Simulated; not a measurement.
Input:

```yaml
crystal:
  periodic: [false, false, false]
  atoms:
    - { symbol: B, position_ang: [-0.195841, 0.531967, -0.205438] }
    - { symbol: H, position_ang: [-0.169825, -0.357296, 2.028989] }
    - { symbol: H, position_ang: [0.846723, -0.012393, -0.440942] }
    - { symbol: O, position_ang: [-1.407013, -0.056443, -0.452042] }
    - { symbol: H, position_ang: [-1.29862, -0.958002, -0.780571] }
    - { symbol: "N", position_ang: [-0.180212, 1.898904, 0.350314] }
    - { symbol: H, position_ang: [-1.028163, 2.430083, 0.467907] }
    - { symbol: H, position_ang: [0.669227, 2.437316, 0.414347] }
    - { symbol: H, position_ang: [-0.102775, 0.347262, 2.008336] }
basis:
  gaussian: { orbitals: "6-31G*" }
hamiltonian:
  xc: b3lyp
relax:
  f_tol: 0.03
  max_steps: 50
```

Run as:

```bash
$ dft run input.yaml --threads 1 --pin off --max-ram 2048MiB --backend cpu --events-out ev --progress --plain --runs-dir out
```

Hardware: 1 thread of Arm Neoverse V1, on a shared host.

Q: Roughly how long does this run take, and how much memory?

A: 32 s, with a peak of 0.13 GiB, for 17 ionic steps.
